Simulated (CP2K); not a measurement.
# doublet [P4]+ at 3 levels

Wanted: a comparison of 3 runs (PM3, GFN1-xTB, PM6) of doublet [P4]+. 

Program for the calculation: CP2K 2026.2.

10 further runs of the same task are left out: 6 that didn't finish, 4 set aside as unsound or not needed.

## Step 1: Starting point

[P4]+ has 4 atoms, charge +1, and is taken as a doublet. As SMILES of the parent species, `P12P3P1P23`. The coordinates come from a PBE0-D4/def2-TZVP relaxation. That shape belongs to the parent species and isn't relaxed for this state.

Bond lengths: P1–P2 2.184 Å, P1–P3 2.184 Å, P2–P3 2.184 Å, P1–P4 2.184 Å, P2–P4 2.184 Å, P3–P4 2.184 Å. Some angles: P1–P2–P3 60.0°, P1–P2–P4 60.0°, P3–P2–P4 60.0°, P2–P1–P3 60.0°, P2–P1–P4 60.0°, P3–P1–P4 60.0°, P1–P3–P2 60.0°, P1–P3–P4 60.0°, P2–P3–P4 60.0°, P1–P4–P2 60.0°.

## Step 2: A single-point energy at PM3 (run 1)

Input file calc.inp:

```
&GLOBAL
   PROJECT_NAME calc
   RUN_TYPE ENERGY
   PRINT_LEVEL MEDIUM
&END

&FORCE_EVAL
   METHOD Quickstep
   &DFT
      CHARGE 1
      MULTIPLICITY 2
      UNRESTRICTED_KOHN_SHAM T
      &QS
         METHOD PM3
         EPS_DEFAULT 1.0E-10
         &SE
            &COULOMB
               CUTOFF [angstrom] 50
               RC_RANGE [angstrom] 0
            &END
            &EXCHANGE
               CUTOFF [angstrom] 50
               RC_RANGE [angstrom] 0
            &END
         &END
      &END
      # cluster boundary conditions
      &POISSON
         PERIODIC NONE
         POISSON_SOLVER ANALYTIC
      &END
      # self-consistent field
      &SCF
         SCF_GUESS ATOMIC
         EPS_SCF 1.0E-07
         MAX_SCF 40
         &OT
            MINIMIZER CG
            PRECONDITIONER FULL_SINGLE_INVERSE
         &END
         &OUTER_SCF
            EPS_SCF 1.0E-07
            MAX_SCF 10
         &END
      &END
      &PRINT
         &MOMENTS
            PERIODIC F
            REFERENCE COM
            MAX_MOMENT 1
         &END
         &MO_CUBES
            NLUMO 3
            NHOMO -1
            WRITE_CUBE F
         &END
         &HIRSHFELD OFF
         &END
      &END
   &END
   # structure
   &SUBSYS
      &CELL
         ABC 18 18.2 17.9
         PERIODIC NONE
      &END
      &COORD
         P     -0.724800    -0.100000     1.119400
         P      1.294900     0.109800     0.315700
         P     -0.185000    -1.091700    -0.749800
         P     -0.385100     1.081900    -0.685200
      &END
      &TOPOLOGY
         &CENTER_COORDINATES
         &END
      &END
   &END
&END
```

The run is started by

```bash
$ OMP_NUM_THREADS=1 cp2k.psmp -i calc.inp -o calc.out
```

What it wrote:

```text
CP2K| version string:                                       CP2K version 2026.2
[...]
 GLOBAL| Method name                                                        CP2K
[...]
 GLOBAL| Run type                                                         ENERGY
[...]
                             - Atoms:                                          4
[...]
                             - Spherical basis functions:                     16
[...]
 Number of electrons:                                                         10
[...]
     1 OT CG       0.80E-01    0.0     0.18923816       -14.7468672933 -1.47E+01
[...]
    16 OT CG       0.30E+00    0.0     0.00000009       -17.3814068356 -2.50E-12
  *** SCF run converged in    16 steps ***
  Core-core repulsion energy [eV]:                            764.32819514667972
  Core Hamiltonian energy [eV]:                              -673.25063665272853
  Two-electron integral energy [eV]:                        -1128.09938373025830
  Electronic energy [eV]:                                   -1237.30032851785791
  Total energy [eV]:                                         -472.97213337117796
  Atomic reference energy [eV]:                               484.94479639093151
  Heat of formation [kcal/mol]:                               276.09619011728449
[...]
 SE_DIPOLE| Moment [Debye]          0.00018544       0.00008166       0.00009191
 SE_DIPOLE| Derivative [a.u.]       0.00000000       0.00000000       0.00000000
 *** WARNING in qs_scf_post_se.F:140 :: Printing of MO cube files not ***
 *** implemented for Semi-Empirical method.                           ***
 ENERGY| Total FORCE_EVAL ( QS ) energy [hartree]            -17.381406835625537
[...]
```

Wall time 1.6 s (1 thread of Arm Neoverse V2, shared host).

## Step 3: The energy at GFN1-xTB (run 2)

Input file qs.inp:

```
&GLOBAL
 PROJECT_NAME qs
 RUN_TYPE ENERGY
 PRINT_LEVEL MEDIUM
&END GLOBAL

&FORCE_EVAL
 METHOD QUICKSTEP
 &DFT
  CHARGE 1
  MULTIPLICITY 2
  UKS T
  &QS
   METHOD XTB
   EPS_DEFAULT 1.0E-10
   &XTB
    GFN_TYPE 1
    CHECK_ATOMIC_CHARGES F
   &END XTB
  &END QS
  &POISSON
   PERIODIC NONE
   POISSON_SOLVER ANALYTIC
  &END POISSON
  &SCF
   SCF_GUESS ATOMIC
   EPS_SCF 1.0E-06
   MAX_SCF 50
   &OT
    MINIMIZER DIIS
    PRECONDITIONER FULL_ALL
   &END OT
   &OUTER_SCF
    EPS_SCF 1.0E-06
    MAX_SCF 5
   &END OUTER_SCF
  &END SCF
  &PRINT
   &MOMENTS
    PERIODIC F
    REFERENCE COM
    MAX_MOMENT 1
   &END MOMENTS
   &MO_CUBES
    NLUMO 3
    NHOMO -1
    WRITE_CUBE F
   &END MO_CUBES
   &HIRSHFELD OFF
   &END HIRSHFELD
  &END PRINT
 &END DFT
 &SUBSYS
  &CELL
   ABC 10 10.2 9.9
   PERIODIC NONE
  &END CELL
  &COORD
   P     -0.724800    -0.100000     1.119400
   P      1.294900     0.109800     0.315700
   P     -0.185000    -1.091700    -0.749800
   P     -0.385100     1.081900    -0.685200
  &END COORD
  &TOPOLOGY
   &CENTER_COORDINATES
   &END CENTER_COORDINATES
  &END TOPOLOGY
 &END SUBSYS
&END FORCE_EVAL
```

The run is started by

```bash
$ OMP_NUM_THREADS=1 cp2k.psmp -i qs.inp > qs.out 2>&1
```

What it wrote:

```text
CP2K| version string:                                       CP2K version 2026.2
[...]
 GLOBAL| Method name                                                        CP2K
[...]
 GLOBAL| Run type                                                         ENERGY
[...]
                             - Atoms:                                          4
[...]
                             - Spherical basis functions:                     36
[...]
 Number of electrons:                                                         10
[...]
     1 OT DIIS     0.15E+00    0.0     0.00320932        -9.9617275136 -9.96E+00
[...]
     8 OT DIIS     0.15E+00    0.0     0.00000006        -9.9634227248 -2.42E-10
  *** SCF run converged in     8 steps ***
[...]
 TB_DIPOLE| Moment [Debye]          0.00005888       0.00003557       0.00002412
 TB_DIPOLE| Derivative [a.u.]       0.00000000       0.00000000       0.00000000
[...]
 ENERGY| Total FORCE_EVAL ( QS ) energy [hartree]             -9.963422724759331
[...]
```

Wall time 0.36 s (1 thread of Arm Neoverse V2, shared host).

## Step 4: The energy at PM6 (run 3)

Input file mol.inp:

```
&GLOBAL
 PROJECT_NAME mol
 RUN_TYPE ENERGY
 PRINT_LEVEL MEDIUM
&END

&FORCE_EVAL
 METHOD QS
 &DFT
  CHARGE 1
  MULTIPLICITY 2
  UKS T
  &QS
   METHOD PM6
   EPS_DEFAULT 1.0E-10
   &SE
    &COULOMB
     CUTOFF [angstrom] 50
     RC_RANGE [angstrom] 0
    &END
    &EXCHANGE
     CUTOFF [angstrom] 50
     RC_RANGE [angstrom] 0
    &END
   &END
  &END
  &POISSON
   PERIODIC NONE
   POISSON_SOLVER ANALYTIC
  &END
  &SCF
   SCF_GUESS ATOMIC
   EPS_SCF 1.0E-06
   MAX_SCF 40
   &OT
    MINIMIZER CG
    PRECONDITIONER FULL_SINGLE_INVERSE
    LINESEARCH 3PNT
   &END
   &OUTER_SCF
    EPS_SCF 1.0E-06
    MAX_SCF 10
   &END
  &END
  &PRINT
   &MOMENTS
    PERIODIC F
    REFERENCE COM
    MAX_MOMENT 1
   &END
   &MO_CUBES
    NLUMO 5
    NHOMO -1
    WRITE_CUBE F
   &END
   &HIRSHFELD OFF
   &END
  &END
 &END
 &SUBSYS
  &CELL
   ABC 10 10.2 9.9
   PERIODIC NONE
  &END
  &COORD
   P     -0.724800    -0.100000     1.119400
   P      1.294900     0.109800     0.315700
   P     -0.185000    -1.091700    -0.749800
   P     -0.385100     1.081900    -0.685200
  &END
  &TOPOLOGY
   &CENTER_COORDINATES
   &END
  &END
 &END
&END
```

The run is started by

```bash
$ OMP_NUM_THREADS=1 cp2k.psmp mol.inp > mol.out
```

What it wrote:

```text
CP2K| version string:                                       CP2K version 2026.2
[...]
 GLOBAL| Method name                                                        CP2K
[...]
 GLOBAL| Run type                                                         ENERGY
[...]
                             - Atoms:                                          4
[...]
                             - Spherical basis functions:                     36
[...]
 Number of electrons:                                                         10
[...]
     1 OT CG       0.64E-01    0.0     0.13119517       -17.6641739576 -1.77E+01
[...]
    23 OT CG       0.31E+00    0.0     0.00000050       -20.5759066014 -1.96E-10
  *** SCF run converged in    23 steps ***
  Core-core repulsion energy [eV]:                            836.50488794410830
  Core Hamiltonian energy [eV]:                              -911.92716394149738
  Two-electron integral energy [eV]:                         -968.95323345895270
  Electronic energy [eV]:                                   -1396.40378067097367
  Total energy [eV]:                                         -559.89889272686537
  Atomic reference energy [eV]:                               571.77983239093157
  Heat of formation [kcal/mol]:                               273.98099911856639
[...]
 SE_DIPOLE| Moment [Debye]         -0.00011863      -0.00003796      -0.00004355
 SE_DIPOLE| Derivative [a.u.]       0.00000000       0.00000000       0.00000000
 *** WARNING in qs_scf_post_se.F:140 :: Printing of MO cube files not ***
 *** implemented for Semi-Empirical method.                           ***
 ENERGY| Total FORCE_EVAL ( QS ) energy [hartree]            -20.575906601382336
[...]
```

It took 1.4 s on 1 thread of Arm Neoverse V2, shared host.

## Step 5: All runs side by side

| run | level | SCF convergence threshold | iteration cap | energy (Eh) | heat of formation (kcal/mol) | wall time |
| --- | --- | --- | --- | --- | --- | --- |
| 1 | PM3 | 1e-07 | 40 | -17.381407 | 276.1 | 1.6 s |
| 2 | GFN1-xTB | 1e-06 | 50 | -9.963423 | – | 0.36 s |
| 3 | PM6 | 1e-06 | 40 | -20.575907 | 274.0 | 1.4 s |

## Step 6: Outcome

| quantity | value |
| --- | --- |
| run 3: total energy | -20.57591 Eh |
| run 3: heat of formation | 274.0 kcal/mol |

**Reading.** Force-field and semi-empirical energies have zeros of their own, so their totals don't compare. All runs together took 3.4 s, the longest 1.6 s.
